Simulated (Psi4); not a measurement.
# B3LYP/6-31G(d) (spherical functions) run of BHF2 (SMILES FBF), part 2 of 2

Psi4 1.11. The steps go on from the part before.

## Step 3: The doublet cation at the same level

Input file input.dat:

```
memory 1.6 GB

molecule system {
  1 2
  F
  B 1 1.313275
  F 2 1.313162 1 118.0734
  H 2 1.191291 3 120.9677 1 -179.99789
  units angstrom
  symmetry c1
}

set basis 6-31G*
set reference uks
set puream true
set e_convergence 1e-09
set d_convergence 1e-08
set scf_type pk
set dft_radial_points 99
set dft_spherical_points 590
set maxiter 100

e, wfn = gradient('b3lyp', return_wfn=True)
oeprop(wfn, 'MAYER_INDICES', 'WIBERG_LOWDIN_INDICES', 'LOWDIN_CHARGES')
```

Started as:

```
$ psi4 input.dat output.dat -n 1
```

output.dat:

```text
Psi4 1.11 release

gradient() will perform analytic gradient computation.

   => Loading Basis Set <=

    Name: 6-31G*
    Role: ORBITAL
    Keyword: BASIS

         ---------------------------------------------------------
                                   SCF
                              UKS Reference
                        1 Threads,   1525 MiB Core
         ---------------------------------------------------------

  ==> Geometry <==

    Molecular point group: c1
    Full point group: C1

    Geometry (in Angstrom), charge = 1, multiplicity = 2:

       Center              X                  Y                   Z               Mass
    ------------   -----------------  -----------------  -----------------  -----------------
         F           -0.000000758027     0.419546417705    -1.061506621464    18.998403162730
         B           -0.000000758027     0.419546417705     0.251768378536    11.009305360000
         F           -0.000000758027    -0.739116087316     0.869745431267    18.998403162730
         H            0.000036859505     1.441121970795     0.864595951833     1.007825032230

  Running in c1 symmetry.

  Rotational constants: A =      2.47849  B =      0.34987  C =      0.30659 [cm^-1]
  Rotational constants: A =  74303.28086  B =  10488.92246  C =   9191.42705 [MHz]
  Nuclear repulsion =   61.888559216060209

  Charge       = 1
  Multiplicity = 2
  Electrons    = 23
  Nalpha       = 12
  Nbeta        = 11

  ==> Algorithm <==

  SCF Algorithm Type is PK.
  DIIS enabled.
  MOM disabled.
  Fractional occupation disabled.
  Guess Type is SAD.
  Energy threshold   = 1.00e-09
  Density threshold  = 1.00e-08
  Integral threshold = 1.00e-12

  ==> Primary Basis <==

  Basis Set: 6-31G*
    Blend: 6-31G*
    Number of shells: 20
    Number of basis functions: 44
    Number of Cartesian functions: 47
    Spherical Harmonics?: true
    Max angular momentum: 2

  ==> DFT Potential <==

   => LibXC <=

    Version 7.1.2

   => Composite Functional: B3LYP <=

    B3LYP Hyb-GGA Exchange-Correlation Functional

    Deriv               =              1
    GGA                 =           TRUE
    Meta                =          FALSE

    Exchange Hybrid     =           TRUE
    MP2 Hybrid          =          FALSE

   => Exchange Functionals <=

    0.0800   Slater exchange
    0.7200         Becke 88

   => Exact (HF) Exchange <=

    0.2000               HF

   => Correlation Functionals <=

    0.1900   Vosko, Wilk & Nusair (VWN5_RPA)
    0.8100   Lee, Yang & Parr

   => LibXC Density Thresholds  <==

    XC_HYB_GGA_XC_B3LYP:  1.00E-15

   => Molecular Quadrature <=

    Radial Scheme          =       TREUTLER
    Pruning Scheme         =           NONE
    Nuclear Scheme         =       TREUTLER

    Blocking Scheme        =         OCTREE
    BS radius alpha        =              1
    Pruning alpha          =              1
    Radial Points          =             99
    Spherical Points       =            590
    Total Points           =         223913
    Total Blocks           =           1676
    Max Points             =            256
    Max Functions          =             44
    Weights Tolerance      =       1.00E-15

  ==> Integral Setup <==

  Using in-core PK algorithm.
   Calculation information:
      Number of atoms:                   4
      Number of AO shells:              20
      Number of primitives:             49
      Number of atomic orbitals:        47
      Number of basis functions:        44

      Integral cutoff                 1.00e-12
      Number of threads:                 1

  Performing in-core PK
  Using 981090 doubles for integral storage.
  We computed 21857 shell quartets total.
  Whereas there are 22155 unique shell quartets.

  ==> DiskJK: Disk-Based J/K Matrices <==

    J tasked:                  Yes
    K tasked:                  Yes
    wK tasked:                  No
    Memory [MiB]:              877
    Schwarz Cutoff:          1E-12

  Cached 100.0% of DFT collocation blocks in 0.260 [GiB].

  Minimum eigenvalue in the overlap matrix is 2.5792214128E-02.
  Reciprocal condition number of the overlap matrix is 7.1888831130E-03.
    Using symmetric orthogonalization.

  ==> Pre-Iterations <==

  SCF Guess: Superposition of Atomic Densities via on-the-fly atomic UHF (no occupation information).

   -------------------------
    Irrep   Nso     Nmo
   -------------------------
     A         44      44
   -------------------------
    Total      44      44
   -------------------------

  ==> Iterations <==

                        Total Energy        Delta E     RMS |[F,P]|

   @UKS iter SAD:  -224.76715721944672   -2.24767e+02   0.00000e+00
   @UKS iter   1:  -224.70228169172276    6.48755e-02   6.51168e-03 ADIIS/DIIS
   @UKS iter   2:  -224.60950967417750    9.27720e-02   1.33027e-02 ADIIS/DIIS
   @UKS iter   3:  -224.73511692531252   -1.25607e-01   4.38958e-04 ADIIS/DIIS
   @UKS iter   4:  -224.73533368857557   -2.16763e-04   9.59793e-05 DIIS
   @UKS iter   5:  -224.73534639698428   -1.27084e-05   2.34943e-05 DIIS
   @UKS iter   6:  -224.73534744807205   -1.05109e-06   7.15475e-06 DIIS
   @UKS iter   7:  -224.73534738827613    5.97959e-08   1.29101e-05 DIIS
   @UKS iter   8:  -224.73534750690561   -1.18629e-07   8.82873e-07 DIIS
   @UKS iter   9:  -224.73534750812362   -1.21801e-09   8.71762e-08 DIIS
   @UKS iter  10:  -224.73534750813982   -1.62004e-11   3.00183e-08 DIIS
   @UKS iter  11:  -224.73534750814068   -8.52651e-13   6.17703e-09 DIIS
  Energy and wave function converged.

  ==> Post-Iterations <==

   Electrons on quadrature grid:
      Nalpha   =   11.9999997881 ; deviation = -2.119e-07
      Nbeta    =   10.9999997674 ; deviation = -2.326e-07
      Ntotal   =   22.9999995555 ; deviation = -4.445e-07

   @Spin Contamination Metric:   5.025042387E-03
   @S^2 Expected:                7.500000000E-01
   @S^2 Observed:                7.550250424E-01
   @S   Expected:                5.000000000E-01
   @S   Observed:                5.000000000E-01

    Orbital Energies [Eh]
    ---------------------

    Alpha Occupied:

       1A    -25.087222     2A    -25.087191     3A     -7.234830
       4A     -1.595747     5A     -1.568499     6A     -0.936266
       7A     -0.884113     8A     -0.883665     9A     -0.826257
      10A     -0.774655    11A     -0.774208    12A     -0.773129

    Alpha Virtual:

      13A     -0.326267    14A     -0.179138    15A     -0.122949
      16A     -0.062182    17A      0.098956    18A      0.107996
      19A      0.199394    20A      0.236445    21A      0.493390
      22A      0.792177    23A      0.800513    24A      0.848141
      25A      0.851003    26A      0.984248    27A      1.002260
      28A      1.045913    29A      1.064571    30A      1.086335
      31A      1.264146    32A      1.334011    33A      1.477098
      34A      1.500040    35A      1.510872    36A      1.586368
      37A      1.617535    38A      1.641323    39A      1.835555
      40A      1.954615    41A      2.095878    42A      2.472631
      43A      2.704326    44A      2.955420

    Beta Occupied:

       1A    -25.078118     2A    -25.078096     3A     -7.233306
       4A     -1.574397     5A     -1.545812     6A     -0.908604
       7A     -0.856028     8A     -0.832758     9A     -0.818637
      10A     -0.765150    11A     -0.733585

    Beta Virtual:

      12A     -0.635827    13A     -0.319821    14A     -0.156389
      15A     -0.111360    16A     -0.042629    17A      0.099510
      18A      0.123838    19A      0.203054    20A      0.241693
      21A      0.545428    22A      0.801900    23A      0.807365
      24A      0.853544    25A      0.863384    26A      0.986833
      27A      1.020440    28A      1.051654    29A      1.088540
      30A      1.106368    31A      1.285599    32A      1.346535
      33A      1.486549    34A      1.509005    35A      1.525926
      36A      1.596178    37A      1.627220    38A      1.656236
      39A      1.856542    40A      1.959115    41A      2.100741
      42A      2.491418    43A      2.711010    44A      2.963362

    Final Occupation by Irrep:
              A
    DOCC [    11 ]
    SOCC [     1 ]
    NA   [    12 ]
    NB   [    11 ]

  @UKS Final Energy:  -224.73534750814068

   => Energetics <=

    Nuclear Repulsion Energy =             61.8885592160602087
    One-Electron Energy =                -426.8939929677860619
    Two-Electron Energy =                 160.4748473367592680
    DFT Exchange-Correlation Energy =     -20.2047610931741168
    Empirical Dispersion Energy =           0.0000000000000000
    VV10 Nonlocal Energy =                  0.0000000000000000
    Total Energy =                       -224.7353475081406771

  UHF NO Occupations:
  HONO-2 :   10  A 1.9991386
  HONO-1 :   11  A 1.9984673
  HONO-0 :   12  A 1.0000000
  LUNO+0 :   13  A 0.0015327
  LUNO+1 :   14  A 0.0008614
  LUNO+2 :   15  A 0.0000427
  LUNO+3 :   16  A 0.0000291

Computation Completed

Properties will be evaluated at   0.000000,   0.000000,   0.000000 [a0]

Properties computed using the SCF density matrix

 Multipole Moments:

 ------------------------------------------------------------------------------------
     Multipole            Electronic (a.u.)      Nuclear  (a.u.)        Total (a.u.)
 ------------------------------------------------------------------------------------

 L = 1.  Multiply by 2.5417464519 to convert [e a0] to [Debye]
 Dipole X            :         -0.0000299            0.0000367            0.0000068
 Dipole Y            :         -0.0549867            1.2523726            1.1973859
 Dipole Z            :         -0.0329779            0.7513308            0.7183529
 Magnitude           :                                                    1.3963394

 ------------------------------------------------------------------------------------

	total time  =          5 seconds =       0.08 minutes

         ------------------------------------------------------------
                                   SCF GRAD
         ------------------------------------------------------------

  ==> Geometry <==

    Molecular point group: c1
    Full point group: C1

    Geometry (in Angstrom), charge = 1, multiplicity = 2:

       Center              X                  Y                   Z               Mass
    ------------   -----------------  -----------------  -----------------  -----------------
         F           -0.000000758027     0.419546417705    -1.061506621464    18.998403162730
         B           -0.000000758027     0.419546417705     0.251768378536    11.009305360000
         F           -0.000000758027    -0.739116087316     0.869745431267    18.998403162730
         H            0.000036859505     1.441121970795     0.864595951833     1.007825032230

  Nuclear repulsion =   61.888559216060209

  ==> Basis Set <==

  Basis Set: 6-31G*
    Blend: 6-31G*
    Number of shells: 20
    Number of basis functions: 44
    Number of Cartesian functions: 47
    Spherical Harmonics?: true
    Max angular momentum: 2

  ==> DirectJKGrad: Integral-Direct SCF Gradients <==

    Gradient:                    1
    J tasked:                  Yes
    K tasked:                  Yes
    wK tasked:                  No
    Integrals threads:           1
    Schwarz Cutoff:          1E-12

  ==> DFT Potential <==

   => LibXC <=

    Version 7.1.2

   => Composite Functional: B3LYP <=

    B3LYP Hyb-GGA Exchange-Correlation Functional

    Deriv               =              1
    GGA                 =           TRUE
    Meta                =          FALSE

    Exchange Hybrid     =           TRUE
    MP2 Hybrid          =          FALSE

   => Exchange Functionals <=

    0.0800   Slater exchange
    0.7200         Becke 88

   => Exact (HF) Exchange <=

    0.2000               HF

   => Correlation Functionals <=

    0.1900   Vosko, Wilk & Nusair (VWN5_RPA)
    0.8100   Lee, Yang & Parr

   => LibXC Density Thresholds  <==

    XC_HYB_GGA_XC_B3LYP:  1.00E-15

   => Molecular Quadrature <=

    Radial Scheme          =       TREUTLER
    Pruning Scheme         =           NONE
    Nuclear Scheme         =       TREUTLER

    Blocking Scheme        =         OCTREE
    BS radius alpha        =              1
    Pruning alpha          =              1
    Radial Points          =             99
    Spherical Points       =            590
    Total Points           =         223913
    Total Blocks           =           1676
    Max Points             =            256
    Max Functions          =             44
    Weights Tolerance      =       1.00E-15

  -Total Gradient:
     Atom            X                  Y                   Z
    ------   -----------------  -----------------  -----------------
       1        0.000000328203    -0.031986977278    -0.014230609750
       2        0.000000523052     0.102266693312     0.061404991020
       3        0.000000328446    -0.027557141259    -0.021552045897
       4       -0.000001192559    -0.042699519515    -0.025608495368

	total time  =          1 seconds =       0.02 minutes

Properties will be evaluated at   0.000000,   0.000000,   0.000000 [a0]
OEProp: No title given, name of density matrix used for the following properties is 'SCF alpha density'
  Lowdin Charges: (a.u.)
   Center  Symbol    Alpha    Beta     Spin     Total
       1     F     4.50848  4.24908  0.25940  0.24244
       2     B     2.48305  2.32015  0.16289  0.19680
       3     F     4.50836  4.24918  0.25919  0.24246
       4     H     0.50011  0.18159  0.31852  0.31831

  Total alpha = 12.00000, Total beta = 11.00000, Total charge =  1.00000

  Mayer Bond Indices:

  Total Bond Index:
  Irrep: 1 Size: 4 x 4

                 1                   2                   3                   4

    1     0.00000000000000     1.31487749130171     0.13302695664168     0.06342650154081
    2     1.31487749130171     0.00000000000000     1.31511715004055     0.58816016857075
    3     0.13302695664168     1.31511715004055     0.00000000000000     0.06334688881926
    4     0.06342650154081     0.58816016857075     0.06334688881926     0.00000000000000

  Alpha Contribution:
  Irrep: 1 Size: 4 x 4

                 1                   2                   3                   4

    1     0.00000000000000     0.58006621186815     0.01379085256295     0.00255816668914
    2     0.58006621186815     0.00000000000000     0.58023081387930     0.47406194346028
    3     0.01379085256295     0.58023081387930     0.00000000000000     0.00256085515426
    4     0.00255816668914     0.47406194346028     0.00256085515426     0.00000000000000

  Beta Contribution:
  Irrep: 1 Size: 4 x 4

                 1                   2                   3                   4

    1     0.00000000000000     0.73481127943356     0.11923610407873     0.06086833485167
    2     0.73481127943356     0.00000000000000     0.73488633616125     0.11409822511047
    3     0.11923610407873     0.73488633616125     0.00000000000000     0.06078603366500
    4     0.06086833485167     0.11409822511047     0.06078603366500     0.00000000000000

  Atomic Valences:

 #  #
 Irrep: 1
      1:    1.511330949484206
      2:    3.218154809913010
      3:    1.511490995501491
      4:    0.714933558930821

  Wiberg Bond Indices using Orthogonal Lowdin Orbitals:

  Total Bond Index:
  Irrep: 1 Size: 4 x 4

                 1                   2                   3                   4

    1     0.00000000000000     1.66908248370473     0.18099079072937     0.09270868522486
    2     1.66908248370473     0.00000000000000     1.66934300476707     0.61984524664736
    3     0.18099079072937     1.66934300476707     0.00000000000000     0.09262889417138
    4     0.09270868522486     0.61984524664736     0.09262889417138     0.00000000000000

  Alpha Contribution:
  Irrep: 1 Size: 4 x 4

                 1                   2                   3                   4

    1     0.00000000000000     0.77806751608723     0.03460989881149     0.01291000963930
    2     0.77806751608723     0.00000000000000     0.77824118185673     0.48036386422849
    3     0.03460989881149     0.77824118185673     0.00000000000000     0.01291216622952
    4     0.01291000963930     0.48036386422849     0.01291216622952     0.00000000000000

  Beta Contribution:
  Irrep: 1 Size: 4 x 4

                 1                   2                   3                   4

    1     0.00000000000000     0.89101496761751     0.14638089191788     0.07979867558557
    2     0.89101496761751     0.00000000000000     0.89110182291034     0.13948138241887
    3     0.14638089191788     0.89110182291034     0.00000000000000     0.07971672794187
    4     0.07979867558557     0.13948138241887     0.07971672794187     0.00000000000000

  Atomic Valences:

 #  #
 Irrep: 1
      1:    1.942781959658966
      2:    3.958270735119166
      3:    1.942962689667826
      4:    0.805182826043607

    Psi4 run time: 0:00:05.67
```

It took 6.6 s on 1 thread of Intel Xeon 6975P-C (Granite Rapids), shared host; peak memory 0.48 GiB.

## Step 4: Outcome

The summary covers parts 1 to 2.

Level: B3LYP/6-31G* (spherical functions).

```
                                          quantity          value
                        singlet BHF2: total energy  -225.24216 Eh
                       singlet BHF2: dipole moment         0.67 D
                         singlet BHF2: HOMO energy      -10.24 eV
                         singlet BHF2: LUMO energy        0.09 eV
                       singlet BHF2: HOMO–LUMO gap       10.32 eV
            singlet BHF2: largest force on an atom     0.361 eV/Å
                      doublet cation: total energy  -224.73535 Eh
doublet cation: HOMO energy (highest over α and β)      -19.96 eV
 doublet cation: LUMO energy (lowest over α and β)      -17.30 eV
                              doublet cation: ⟨S²⟩          0.755
          doublet cation: largest force on an atom     6.134 eV/Å
vertical ionisation energy (to the doublet cation)      13.791 eV
```

In words: Removing an electron at fixed nuclei costs 13.79 eV (318 kcal/mol). The largest force (singlet BHF2) is 0.36 eV/Å: the shape isn't a stationary point for this species at this level. The negative HOMO energy of the first species, 10.24 eV, lies 3.55 eV below that difference. Mulliken charges (singlet BHF2) run from -0.23 on F1 to +0.52 on B2; they depend strongly on the basis.
